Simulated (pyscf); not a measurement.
Single points on ωB97X-D3(BJ)/def2-SVP structures (PySCF, gas phase).

**Question.** For cyclic H₁₂Si₉ (SMILES [SiH2]1[Si]2=[Si]3[SiH2][SiH]1[SiH2][SiH]([SiH2]2)[SiH2]3) + hydrogen (H₂) → cyclic H₁₄Si₉ (SMILES [SiH2]1[SiH]2[SiH2][SiH]3[SiH2][SiH]1[SiH2][SiH]3[SiH2]2), an addition across a multiple bond or ene-type step (singlet surface; H–H broken, H–Si, H–Si formed), PBE/def2-TZVP gives ΔE‡ = 13.3 kcal/mol and ΔE = -48.2 kcal/mol (zero: the separated reactants). In which direction and how far do r²SCAN/def2-TZVP, B3LYP-D3(BJ)/def2-TZVP, ωB97M-D3(BJ)/def2-TZVP move these?

**Answer.** r²SCAN: ΔE‡ = 14.5 kcal/mol, ΔE = -52.4 kcal/mol; B3LYP-D3(BJ): ΔE‡ = 18.6 kcal/mol, ΔE = -51.7 kcal/mol; ωB97M-D3(BJ): ΔE‡ = 14.6 kcal/mol, ΔE = -56.0 kcal/mol. PBE's barrier lies under all of them, by 1.2 to 5.3 kcal/mol. Its reaction energy lies over all of them, by 3.4 to 7.8 kcal/mol. At the saddle there is also a short H–Si contact that neither side keeps. One saddle was located; it need not be the lowest between these sides. A restricted solution here is unstable towards spin polarisation, so biradical character is likely and single-reference numbers are less safe. The nine-atom cage is a hydrogen-capped model of the (100) dimer, relaxed without constraints.
